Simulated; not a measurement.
Volume per atom (Å³) in related cells

A. Cu (fcc, Fm-3m)
B. Ag (fcc, Fm-3m)
C. Au (fcc, Fm-3m)

Computed with an electronic-structure code (plane waves, PAW), the program's default PAW set. Each column's cells are at rest at that level. Cells are local rest points, mostly with their start's symmetry.

| cell | PBE | r2SCAN (own geometry) |
|---|---|---|
| A | 11.96 | 11.44 |
| B | 17.84 | 17.29 |
| C | 17.97 | 17.54 |

With PBE the value is lowest for A and highest for C. With r2SCAN (own geometry) the value is lowest for A and highest for C.

The program is an electronic-structure code.
